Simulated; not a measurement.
The input, for the program:

```yaml
crystal:
  periodic: [false, false, false]
  atoms:
    - {symbol: N, position_ang: [-0.573279, 0.000000, 0.369789]}
    - {symbol: Li, position_ang: [1.119487, 0.000000, -0.889663]}
    - {symbol: H, position_ang: [0.257339, 0.000000, 0.987786]}
basis:
  gaussian: {orbitals: 6-31G}
magnetization: {spin_polarized: false, initial_magnetization: 3}
correlation: {method: ccsdtq, electrons: outside_noble_gas}
```

```sh
$ dft run in.yaml --threads 1 --pin off --events-out ev --progress --plain --max-ram 2393MiB
```

The program prints:

```
447 factors; integrals over basis functions are off by at most 1.3e-7 eV
mean field evaluation 1: about -1696.1193 eV, gradient 9.1e0 eV
mean field evaluation 2: about -1696.1286 eV, gradient 9.1e0 eV
mean field evaluation 4: about -1696.6742 eV, gradient 1.0e0 eV
mean field evaluation 8: about -1696.6898 eV, gradient 3.4e-3 eV
mean field evaluation 16: about -1696.6630 eV, gradient 1.0e0 eV
mean field evaluation 32: about -1694.9657 eV, gradient 3.1e-4 eV
mean field evaluation 64: about -1693.8540 eV, gradient 1.2e-3 eV
mean field -1696.68980773 eV, -62.3522003765 hartree, gradient 4.3e-6 eV, S^2 3.750000; 3 other end points of the search recorded, 0 dependent functions left out
mean field evaluation 96: about -1691.2168 eV, gradient 3.8e-1 eV
determinant -1696.68980773 eV, -62.3522003765 hartree, with singles and doubles -1698.77926889 eV, -62.4289866577 hartree
determinant -1694.96565757 eV, -62.2888390265 hartree, with singles and doubles -1697.06718003 eV, -62.3660685526 hartree
determinant -1694.90385180 eV, -62.2865677064 hartree, with singles and doubles -1696.97356759 eV, -62.3626283588 hartree
determinant -1693.85402098 eV, -62.2479871356 hartree, with singles and doubles -1696.02318500 eV, -62.3277024428 hartree
2 core orbitals not correlated: weight in the atoms' cores, before any rotation towards them, 1.000 or more for the frozen orbitals, at most 0.000 for the correlated occupied ones
reference -1696.68980773 eV, -62.3522003765 hartree; 5, 2 occupied and 13, 16 virtual orbitals, 447 factors
second order -1.62474695 eV of doubles, -0.06545920 eV of singles
cycle   1  -1.95934219 eV  change   -2.7e-1 eV  update   4.1e-2
cycle   2  -2.09025164 eV  change   -1.3e-1 eV  update   1.9e-2
cycle   3  -2.11287966 eV  change   -2.3e-2 eV  update   8.8e-3
cycle   4  -2.11590218 eV  change   -3.0e-3 eV  update   4.9e-3
cycle   5  -2.11637158 eV  change   -4.7e-4 eV  update   2.2e-3
cycle   6  -2.11696443 eV  change   -5.9e-4 eV  update   1.3e-3
cycle   7  -2.11720481 eV  change   -2.4e-4 eV  update   6.7e-4
cycle   8  -2.11722915 eV  change   -2.4e-5 eV  update   4.3e-4
cycle   9  -2.11723210 eV  change   -2.9e-6 eV  update   2.4e-4
cycle  10  -2.11724759 eV  change   -1.5e-5 eV  update   1.7e-4
cycle  11  -2.11725222 eV  change   -4.6e-6 eV  update   9.4e-5
cycle  12  -2.11725688 eV  change   -4.7e-6 eV  update   5.5e-5
cycle  13  -2.11725436 eV  change    2.5e-6 eV  update   3.3e-5
cycle  14  -2.11725100 eV  change    3.4e-6 eV  update   1.9e-5
cycle  15  -2.11724976 eV  change    1.2e-6 eV  update   8.6e-6
cycle  16  -2.11724934 eV  change    4.2e-7 eV  update   4.7e-6
cycle  17  -2.11724955 eV  change   -2.1e-7 eV  update   2.8e-6
cycle  18  -2.11724981 eV  change   -2.6e-7 eV  update   1.8e-6
cycle  19  -2.11724991 eV  change   -1.0e-7 eV  update   1.3e-6
cycle  20  -2.11724997 eV  change   -5.8e-8 eV  update   7.9e-7
Total energy: -1698.80705770 eV, -62.4300078779 hartree
```

For the same geometry and basis full CI lies 0.1 meV higher.

Ran on 1 thread of AMD EPYC 9B45, shared host: 8 s wall, 0.18 GiB peak host memory.
